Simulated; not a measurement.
C3H4O2 (`C=COC=O`), one more setting.

```yaml
crystal:
  periodic: [false, false, false]
  atoms:
    - {symbol: C, position_ang: [0.495476, -0.606155, -1.163184]}
    - {symbol: C, position_ang: [0.590470, -0.734402, 0.150223]}
    - {symbol: O, position_ang: [-0.006827, 0.005459, 1.146786]}
    - {symbol: C, position_ang: [-0.829095, 1.040370, 0.912171]}
    - {symbol: O, position_ang: [-1.164747, 1.472715, -0.146240]}
    - {symbol: H, position_ang: [-0.101973, 0.144980, -1.652594]}
    - {symbol: H, position_ang: [1.059138, -1.307154, -1.765638]}
    - {symbol: H, position_ang: [1.198955, -1.499150, 0.616321]}
    - {symbol: H, position_ang: [-1.152798, 1.436938, 1.885054]}
basis:
  gaussian: {orbitals: aug-cc-pVDZ, point_charges: [{charge: 1.00, position_ang: [3.956, -0.342, -0.427]}]}
hamiltonian: {xc: {name: revPBE0}, dispersion: d3bjatm}
```

```sh
$ dft run in.yaml --threads 2 --pin off --events-out ev --progress --plain --max-ram 4352MiB
```

Shortened log:

```
Functional definition: revPBE0
1302 factors; their error is unknown
mean field evaluation 1: about -7260.0833 eV, gradient 5.7e1 eV
mean field evaluation 2: about -7252.3688 eV, gradient 8.1e1 eV
mean field evaluation 4: about -7266.9845 eV, gradient 6.6e0 eV
mean field evaluation 8: about -7267.0709 eV, gradient 1.7e-1 eV
mean field evaluation 16: about -7267.0849 eV, gradient 2.2e-4 eV
mean field -7267.08494853 eV, -267.0604460514 hartree, gradient 3.7e-5 eV, S^2 0.000000; 0 other end points of the search recorded, 0 dependent functions left out
reference -7267.08502321 eV, -267.0604487957 hartree; 19, 19 occupied and 132, 132 virtual orbitals, 1302 factors
Total energy: -7267.43716602 eV, -267.0733898053 hartree
```

Hardware: 2 threads of an Arm Neoverse V1 on a shared host. Wall time 2.6 s, peak host memory 0.24 GiB.
